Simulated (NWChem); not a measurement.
**Ionisation of acetic acid (C$_{2}$H$_{4}$O$_{2}$)**

SMILES: CC(=O)O
```xyz
8

C      1.3480     0.3505     0.0000
C     -0.0703    -0.1359     0.0000
O     -0.9451     0.8829     0.0000
O     -0.4204    -1.2855     0.0000
H      2.0306    -0.5058     0.0000
H      1.5274     0.9785    -0.8848
H      1.5274     0.9785     0.8848
H     -1.8277     0.4815     0.0000
```
Charge 0, spin multiplicity 1.

The numbers come from NWChem runs, not from measurements. Structure: optimised with PBE0/def2-SVP, a minimum by its harmonic frequencies. It is one conformer; others weren't searched.

Basis set: def2-TZVP. −ε marks an orbital energy of the parent.

The correlated methods keep 4 core orbitals frozen. B3LYP has NWChem's definition, with VWN1-RPA local correlation.

Task: For the first vertical ionisation energy, −ε(HOMO) of B3LYP gives 7.87 eV and −ε(HOMO) of HF gives 12.41 eV. What do −ε(HOMO) of BP86, −ε(HOMO) of PBE, −ε(HOMO) of M06-2X give?

Result: −ε(HOMO) of BP86: 6.54 eV; −ε(HOMO) of PBE: 6.42 eV; −ε(HOMO) of M06-2X: 9.87 eV.
